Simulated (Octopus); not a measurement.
# MgHCl (SMILES [MgH][Cl]): a chain of runs, part 2 of 4

Octopus 16.4. Earlier steps stand in the parts before.

### Step 3. Energy and forces at PBE (scalar, in the pseudopotentials, hgh_lda potentials, box margin 5 angstrom, extra states 0, grid spacing 0.12 angstrom, mix field default) (run 2)

On the command line:

```
$ OMP_NUM_THREADS=1 octopus > gs.log
```

The log of the run:

```text
Version                : 16.4
************************** Calculation Mode **************************
Input: [CalculationMode = gs]
Input: [SpinComponents = unpolarized]
******************************* Space ********************************
Octopus will run in 3 dimension(s).
Octopus will treat the system as periodic in 0 dimension(s).
Input: [AllElectronType = no]
Input: [PseudopotentialSet = hgh_lda]
Reading Coordinates from Coordinates block
****************************** Species *******************************
  Species 'Mg'
    type             : pseudopotential
    file format      : HGH
    valence charge   : 2.0
    atomic number    :  12
    form on file     : kleinman-bylander
    lmax             : 1
    llocal           : -1
    projectors per l : 3
    total projectors : 6
    application form : kleinman-bylander
    orbitals         :  1
    bound orbitals   :  1
  Species 'Cl'
    type             : pseudopotential
    file format      : HGH
    valence charge   : 7.0
    atomic number    :  17
    form on file     : kleinman-bylander
    lmax             : 1
    llocal           : -1
    projectors per l : 3
    total projectors : 6
    application form : kleinman-bylander
    orbitals         :  4
    bound orbitals   :  4
  Species 'H'
    type             : pseudopotential
    file format      : HGH
    valence charge   : 1.0
    atomic number    :   1
    form on file     : kleinman-bylander
    lmax             :-1
    llocal           : -1
    projectors per l : 3
    total projectors : 0
    application form : local
    orbitals         :  1
    bound orbitals   :  1
***************************** Symmetries *****************************
Symmetry elements :
Symmetry group    : C1
Input: [CurvMethod = curv_affine]
Input: [DerivativesStencil = stencil_star]
Input: [SmearingFunction = semiconducting]
Input: [SymmetrizeDensity = no]
******************************* States *******************************
Total electronic charge  =       10.000
Number of states         =        5
States block-size        =        4
************************** Parallelization ***************************
Info: Octopus will run in *serial*
******************************** Grid ********************************
Simulation Box:
  Type = minimum
  Radius  [A] =   5.000
Main mesh:
  Spacing [A] = ( 0.120, 0.120, 0.120)    volume/point [A^3] =      0.00173
  # inner mesh =     476727
  # total mesh =     588703
  Grid Cutoff [eV] =  2611.320322    Grid Cutoff [Ry] =   191.928520
Input: [StatesPack = yes]
** Warning:
**   The XCFunctional that you selected does not match the one used
**   to generate the pseudopotentials.
Input: [StatesOrthogonalization = cholesky_serial]
**************************** Theory Level ****************************
Input: [TheoryLevel = kohn_sham]
Exchange-correlation:
  Exchange
    Perdew, Burke & Ernzerhof (GGA)
  Correlation
    Perdew, Burke & Ernzerhof (GGA)
****************************** Hartree *******************************
Input: [DressedOrbitals = no]
The chosen Poisson solver is 'interpolating scaling functions'
Input: [FilterPotentials = filter_TS]
Info: Pseudopotential for Mg
  Radii for localized parts:
    local part     =  1.4 A
    non-local part =  1.8 A
    orbitals       =  5.8 A
Info: Pseudopotential for Cl
  Radii for localized parts:
    local part     =  0.9 A
    non-local part =  1.1 A
    orbitals       =  4.2 A
Info: Pseudopotential for H
  Radii for localized parts:
    local part     =  0.4 A
    non-local part =  0.0 A
    orbitals       =  4.6 A
Input: [RelativisticCorrection = non_relativistic]
Input: [DFTULevel = dft_u_none]
Input: [MagneticConstrain = 0]
****************** Approximate memory requirements *******************
Mesh
  global  :       4.5 MiB
  local   :      18.0 MiB
  total   :      22.5 MiB
States
  real    :      22.5 MiB (par_kpoints + par_states + par_domains)
  complex :      44.9 MiB (par_kpoints + par_states + par_domains)
Info: Generating external potential
      done.
Input: [InteractionTiming = timing_exact]
Info: Octopus initialization completed.
Info: Starting calculation mode.
Info: Allocating ground state wave-functions
      Block       1 contains       4 states:       1 -       4
      Block       2 contains       1 states:       5 -       5
Info: Ground-state allocation done.
Info: Could not find 'restart/gs' directory for restart.
Info: No restart information will be read.
** Warning:
**   Unable to read wavefunctions.
**   Starting from scratch!
**************************** Eigensolver *****************************
Input: [Eigensolver = cg]
Input: [Preconditioner = pre_filter]
Input: [PreconditionerFilterFactor = 0.5000]
Input: [SubspaceDiagonalization = standard]
Input: [MixField = potential] (what to mix during SCF cycles)
Input: [MixingScheme = broyden]
Info: Mixing uses    4 steps and restarts after   20 steps.
Input: [LCAOStart = lcao_states]
Input: [LCAOScaleFactor = 1.000]
Input: [LCAOMaximumOrbitalRadius = 10.58 A]
Info: Double-precision storage for     1 extra orbitals will be allocated.
Info: Unnormalized total charge =      9.999118
Info: Renormalized total charge =     10.000000
Info: Setting up Hamiltonian.
Info: Performing initial LCAO calculation with      6 orbitals.
Info: Getting Hamiltonian matrix elements.
Eigenvalues [eV]
 #st  Spin   Eigenvalue      Occupation
   1   --   -21.833335       2.000000
   2   --   -10.363195       2.000000
   3   --    -9.488606       2.000000
   4   --    -9.488571       2.000000
   5   --    -8.950461       2.000000
Info: Ground-state restart information will be written to 'restart/gs'.
Info: SCF using real wavefunctions.
Info: Starting SCF iteration.
*********************** SCF CYCLE ITER #    1 ************************
 etot  = -4.91772206E+02 abs_ev   =  1.50E+00 rel_ev   =  1.23E-02
 ediff =        1.81E+01 abs_dens =  2.34E+00 rel_dens =  2.34E-01
Converged eigenvectors: 0
#  State  Eigenvalue [eV]  Occupation    Error
      1      -21.874826    2.000000   ( 2.4E-02)
      2      -10.587463    2.000000   ( 4.7E-02)
      3       -9.560396    2.000000   ( 2.8E-02)
      4       -9.560355    2.000000   ( 2.7E-02)
      5       -9.290946    2.000000   ( 5.4E-02)
                                                                     ^
*********************** SCF CYCLE ITER #    2 ************************
 etot  = -4.69220152E+02 abs_ev   =  1.24E+01 rel_ev   =  1.14E-01
 ediff =        8.29E-01 abs_dens =  6.33E-01 rel_dens =  6.33E-02
Converged eigenvectors: 0
#  State  Eigenvalue [eV]  Occupation    Error
      1      -20.377140    2.000000   ( 9.3E-03)
      2       -9.473423    2.000000   ( 1.3E-02)
      3       -8.274437    2.000000   ( 1.1E-02)
      4       -8.274405    2.000000   ( 1.1E-02)
      5       -8.260258    2.000000   ( 1.4E-02)
                                                                     ^
[eigenvalue tables of the cycles between left out]
*********************** SCF CYCLE ITER #    3 ************************
 etot  = -4.52353073E+02 abs_ev   =  8.73E+00 rel_ev   =  8.67E-02
 ediff =        6.20E-01 abs_dens =  4.36E-01 rel_dens =  4.36E-02
*********************** SCF CYCLE ITER #    4 ************************
 etot  = -4.50461877E+02 abs_ev   =  1.01E+00 rel_ev   =  1.02E-02
 ediff =        6.95E-02 abs_dens =  1.40E-01 rel_dens =  1.40E-02
*********************** SCF CYCLE ITER #    5 ************************
 etot  = -4.50650586E+02 abs_ev   =  6.39E-02 rel_ev   =  6.41E-04
 ediff =        6.93E-03 abs_dens =  2.01E-02 rel_dens =  2.01E-03
*********************** SCF CYCLE ITER #    6 ************************
 etot  = -4.50771042E+02 abs_ev   =  1.02E-01 rel_ev   =  1.02E-03
 ediff =        4.43E-03 abs_dens =  3.11E-02 rel_dens =  3.11E-03
*********************** SCF CYCLE ITER #    7 ************************
 etot  = -4.50775506E+02 abs_ev   =  5.82E-02 rel_ev   =  5.85E-04
 ediff =        1.64E-04 abs_dens =  1.16E-02 rel_dens =  1.16E-03
*********************** SCF CYCLE ITER #    8 ************************
 etot  = -4.50756723E+02 abs_ev   =  1.08E-02 rel_ev   =  1.09E-04
 ediff =        6.90E-04 abs_dens =  1.28E-03 rel_dens =  1.28E-04
*********************** SCF CYCLE ITER #    9 ************************
 etot  = -4.50642223E+02 abs_ev   =  4.64E-02 rel_ev   =  4.67E-04
 ediff =        4.21E-03 abs_dens =  8.80E-03 rel_dens =  8.80E-04
*********************** SCF CYCLE ITER #   10 ************************
 etot  = -4.50647537E+02 abs_ev   =  1.03E-02 rel_ev   =  1.04E-04
 ediff =        1.95E-04 abs_dens =  5.29E-03 rel_dens =  5.29E-04
*********************** SCF CYCLE ITER #   11 ************************
 etot  = -4.50671323E+02 abs_ev   =  8.79E-03 rel_ev   =  8.84E-05
 ediff =        8.74E-04 abs_dens =  2.31E-03 rel_dens =  2.31E-04
*********************** SCF CYCLE ITER #   12 ************************
 etot  = -4.50655626E+02 abs_ev   =  3.28E-03 rel_ev   =  3.30E-05
 ediff =        5.77E-04 abs_dens =  8.18E-04 rel_dens =  8.18E-05
*********************** SCF CYCLE ITER #   13 ************************
 etot  = -4.50658073E+02 abs_ev   =  2.84E-03 rel_ev   =  2.86E-05
 ediff =        9.00E-05 abs_dens =  2.55E-04 rel_dens =  2.55E-05
*********************** SCF CYCLE ITER #   14 ************************
 etot  = -4.50665047E+02 abs_ev   =  5.17E-03 rel_ev   =  5.20E-05
 ediff =        2.56E-04 abs_dens =  1.77E-04 rel_dens =  1.77E-05
*********************** SCF CYCLE ITER #   15 ************************
 etot  = -4.50663739E+02 abs_ev   =  7.22E-04 rel_ev   =  7.26E-06
 ediff =        4.81E-05 abs_dens =  1.55E-04 rel_dens =  1.55E-05
*********************** SCF CYCLE ITER #   16 ************************
 etot  = -4.50663320E+02 abs_ev   =  6.34E-05 rel_ev   =  6.37E-07
 ediff =        1.54E-05 abs_dens =  5.33E-05 rel_dens =  5.33E-06
*********************** SCF CYCLE ITER #   17 ************************
 etot  = -4.50663918E+02 abs_ev   =  2.69E-04 rel_ev   =  2.71E-06
 ediff =        2.20E-05 abs_dens =  3.88E-05 rel_dens =  3.88E-06
*********************** SCF CYCLE ITER #   18 ************************
 etot  = -4.50663782E+02 abs_ev   =  1.48E-04 rel_ev   =  1.48E-06
 ediff =        4.99E-06 abs_dens =  4.81E-06 rel_dens =  4.81E-07
Converged eigenvectors: 0
#  State  Eigenvalue [eV]  Occupation    Error
      1      -19.298675    2.000000   ( 1.7E-06)
      2       -8.602587    2.000000   ( 1.3E-06)
      3       -7.340734    2.000000   ( 1.4E-06)
      4       -7.340721    2.000000   ( 8.0E-07)
      5       -7.133445    2.000000   ( 5.9E-07)
                                                                     ^
*********************** SCF CYCLE ITER #   19 ************************
 etot  = -4.50663696E+02 abs_ev   =  3.63E-05 rel_ev   =  3.66E-07
 ediff =        3.15E-06 abs_dens =  4.40E-06 rel_dens =  4.40E-07
Converged eigenvectors: 0
#  State  Eigenvalue [eV]  Occupation    Error
      1      -19.298664    2.000000   ( 2.5E-07)
      2       -8.602580    2.000000   ( 5.1E-07)
      3       -7.340725    2.000000   ( 9.0E-07)
      4       -7.340712    2.000000   ( 5.7E-07)
      5       -7.133463    2.000000   ( 3.3E-07)
                                                                     ^
Info: SCF converged in   19 iterations
** Warning:
**   Some of the states are not fully converged!
Info: Number of matrix-vector products:       1729
Octopus emitted 3 warnings.
```

Run time: 47 s. Hardware: 1 thread of Arm Neoverse V1, shared host; peak memory 0.35 GiB.

Runs 3 to 5 aren't shown in full; the table further down has their settings and results.

[end of part 2 of 4]
